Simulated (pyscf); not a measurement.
H₃C–N(CH₃)–Sn(OH)(OH)–OH (SMILES C[N](C)[Sn]([OH])([OH])[OH]) + H₂ (SMILES [H][H]) → H₃C–NH–CH₃ (SMILES CNC) + HO–SnH(OH)–OH (SMILES [OH][SnH]([OH])[OH]), a four-centre exchange (singlet surface; N–Sn, H–H broken, H–N, H–Sn formed). Structures and frequencies: ωB97X-D3(BJ)/def2-SVP in PySCF. Energies in kJ/mol from the separated reactants.

Small-basis levels: PySCF, no dispersion term, spherical d functions. 

Problem. In single points B3LYP/LANL2DZ puts the saddle at 107.4 kJ/mol and the reaction energy at +10.9 kJ/mol. Should these be trusted to within a few kcal/mol? Compare with ωB97M-D3(BJ)/def2-TZVP.

Solution. ωB97M-D3(BJ)/def2-TZVP gives ΔE‡ = 102.9 kJ/mol and ΔE = -27.2 kJ/mol. B3LYP/LANL2DZ lies 4.5 kJ/mol over it in the barrier and 38.1 kJ/mol over it in the reaction energy, so on this step it does not hold to within 12.6 kJ/mol. ωB97M-D3(BJ)/def2-TZVP has limits of its own. On the product side the descent ends in an adduct with a N–Sn contact (not fully relaxed), 91.6 kJ/mol under the separated species and 206.3 kJ/mol under the saddle at ωB97X-D3(BJ)/def2-TZVP. What is counted as broken (N–Sn) persists as a longer contact in the product adduct; parting that adduct is a step of its own. H₃C–NH–CH₃ lies 32.8 kJ/mol over its isomer H₃C–CH₂–NH₂ (electronic energy, ωB97M-D3(BJ)/def2-TZVP). One saddle was located; it need not be the lowest between these sides, and beside the reaction mode (1426i cm⁻¹) it keeps a second, small imaginary one (19i cm⁻¹), so it is not a strict first-order saddle. In the def2 sets elements past Kr carry core potentials, without spin-orbit coupling.
